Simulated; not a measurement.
Reaction: C2H2F (SMILES C=[C]F, doublet) → C2H2F (SMILES [H]/[C]=C\F, doublet)
Each species at its own B3LYP-D3(BJ)/def2-TZVP minimum.

Total energies in hartree. Open shells are spin-unrestricted; no spin-orbit coupling. Cores are frozen in correlated methods. No relativity. The UHF reference of C2H2F (C=[C]F, doublet) is spin-contaminated (<S^2> up to 0.18 over the pure value in the sets run). The UHF reference of C2H2F ([H]/[C]=C\F, doublet) is spin-contaminated (<S^2> up to 0.18 over the pure value in the sets run).

| species | HF/cc-pVTZ | CCSD(T)/cc-pVTZ | HF/cc-pVQZ | CCSD(T)/cc-pVQZ | CCSD(T)/cc-pVDZ | CCSDT(Q)/cc-pVDZ |
|---|---|---|---|---|---|---|
| 1: C2H2F (SMILES C=[C]F, doublet) | -176.30673 | -176.88275 | -176.32016 | -176.93599 | -176.70669 | -176.70917 |
| 2: C2H2F (SMILES [H]/[C]=C\F, doublet) | -176.30245 | -176.87736 | -176.31593 | -176.93099 | -176.70052 | -176.70293 |

Work out the isomerisation energy (enthalpy at 298 K, B3LYP-D3(BJ) rigid-rotor harmonic-oscillator terms) in kcal/mol: take Hartree-Fock from cc-pVQZ, extrapolate the CCSD(T) correlation energy as X^-3 (X = 3, 4), and add CCSDT(Q) - CCSD(T) in cc-pVDZ. The further terms named in the bracket sum to -0.00045 hartree. 1 hartree = 627.51 kcal/mol.


Species 1: correlation (64·(-0.61583) - 27·(-0.57602))/37 = -0.64488; step -0.00248; E1 = -176.32016 + (-0.64488) + (-0.00248) = -176.96752
Species 2: correlation (64·(-0.61506) - 27·(-0.57491))/37 = -0.64436; step -0.00241; E2 = -176.31593 + (-0.64436) + (-0.00241) = -176.96270
-1·E1 +1·E2 -0.00045 = 0.00437 hartree = 2.7 kcal/mol.
